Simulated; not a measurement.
Rock-salt MgSe was calculated with G0W0@LDA (plane waves, hard PAW, contour deformation, complete-basis limit).

Run with largest k mesh 10×10×10 (not extrapolated in the mesh).

The cell has the measured lattice: a = 5.460 Å, b = 5.460 Å, c = 5.460 Å, α = 90.00°, β = 90.00°, γ = 90.00°.

Task: Give the computed band gap.

Result: 
- band gap = 3.11 eV (indirect)

Note: cell and atoms aren't relaxed at this level; the gap holds a correction of +0.30 eV to the complete basis.

Spin–orbit coupling is not included.

The computed numbers hold no vibrational or temperature effects.

Cost on a shared machine: roughly 110 core-minutes.
